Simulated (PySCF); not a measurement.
Estimate the missing entries of this data sheet.

Compound: C3H4F2.
InChI=1S/C3H4F2/c1-3(5)2-4/h2H,1H3/b3-2-

| property | level | value |
| --- | --- | --- |
| point group | PBE0-D3(BJ)/def2-SVP | Cs |
| rotational constants A, B, C | PBE0-D3(BJ)/def2-SVP | 9.896, 3.747, 2.765 GHz |
| dipole moment | CAM-B3LYP/def2-SVPD | 2.86 D |
| HOMO energy | CAM-B3LYP/def2-SVPD | ? |
| LUMO energy | CAM-B3LYP/def2-SVPD | 1.16 eV |
| lowest singlet excitation | TDDFT CAM-B3LYP/def2-SVPD | 6.45 eV (192 nm, f = 0.013) |
| strongest line among the 10 lowest singlet transitions | TDDFT CAM-B3LYP/def2-SVPD | S3 at 7.51 eV (165 nm, f = 0.415) |
| lowest triplet excitation (Tamm–Dancoff) | TDA CAM-B3LYP/def2-SVPD | ? |
| static isotropic polarisability | CAM-B3LYP/def2-SVPD | 40.1 au |
| vertical ionisation energy | ΔSCF CAM-B3LYP/def2-SVPD | ? |
| electronic spatial extent ⟨r²⟩ about the centre of nuclear charge | CAM-B3LYP/def2-SVPD | 424 bohr² |
| 13C chemical shifts (computed TMS as zero) by class | GIAO HF/pcSseg-2 | ? |
| 1H chemical shifts (computed TMS as zero) by class | GIAO HF/pcSseg-2 | 6.14 (1 H), 1.81 (3 H) ppm |
| isotropic shieldings of nuclei other than C and H, by class | GIAO HF/pcSseg-2 | ? |
| largest of the computed one-bond spin–spin couplings (means over like bonds) | B3LYP/pcJ-1 | 19F–13C -329.1, 19F–13C -322.3, 13C–1H +208.7, 13C–1H +135.8 (×3), 13C–13C +112.0, 13C–13C +59.9 Hz |
| core binding energies | ΔSCF SCAN, pcX-2 on the ionised atom, pcseg-1 elsewhere, spin-free X2C | C1s 291.7, C1s 292.8, C1s 293.2, F1s 693.2, F1s 693.2 eV |

Electronic properties: PySCF, gas phase, density fitting. Isolated species at its PBE0-D3(BJ)/def2-SVP geometry, gas phase. NMR classes are plain means over equivalent atoms (diastereotopic ones count apart unless rotation or inversion swaps them), as if these changed places fast; in this geometry the members of some classes differ.

(1) The HOMO energy?

(2) Give the 13C chemical shifts (computed TMS as zero) by class.

(3) The lowest triplet excitation (Tamm–Dancoff)?

(4) What are the isotropic shieldings of nuclei other than C and H, by class?

(5) What is the vertical ionisation energy?

Answers

(1) -8.63 eV.

(2) 153.5 (1 C), 137.7 (1 C), 14.2 (1 C) ppm.

(3) 4.35 eV.

(4) 355 (1 F), 389 (1 F) ppm.

(5) 9.76 eV.

In wavenumbers S1 is 52000 cm⁻¹ (1 eV = 8065.54 cm⁻¹). The rotational constants make it an asymmetric top with κ = (2B − A − C)/(A − C) = -0.72, nearer the prolate limit (−1). The vertical singlet–triplet gap S1 − T1 is 2.10 eV (TDDFT singlet less Tamm–Dancoff triplet; S1: HOMO→LUMO, weight 0.77; T1: HOMO→LUMO+1, weight 0.94). The principal polarisabilities are 30.6, 37.9 and 51.7 au; their mean is the isotropic value. With B = h/(8π²I), that is 505.379 GHz u Å² over I, the principal moments of inertia are 51.1, 134.9 and 182.8 u Å² (most abundant isotopes). In atomic units the dipole is 1.13 e·bohr (1 au = 2.5417 D).

For the core-ionisation job (SCAN ΔSCF), hardware: one thread, x86-64 server (shared host). Cost: 24 s.
